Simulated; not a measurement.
Results of r²SCAN+SOC (PAW) for zinc-blende HgS (metastable phase).

Run with plane-wave cutoff 560 eV, 10×10×10 k mesh, Fermi–Dirac smearing 0.01 eV, PAW data made under PBE.

Properties against volume:

```
V (Å³/atom)  P (GPa)  direct gap at Γ (eV)
-----------  -------  --------------------
24.210          4.32                 0.126
24.725          2.71                 0.120
25.240          1.27                 0.114
25.755          0.00                 0.108
26.270         -1.14                 0.102
26.785         -2.15                 0.097
27.300         -3.05                 0.091
```

The fundamental gap (0.04 eV at the equilibrium volume, with added k points) lies elsewhere than Γ–Γ.
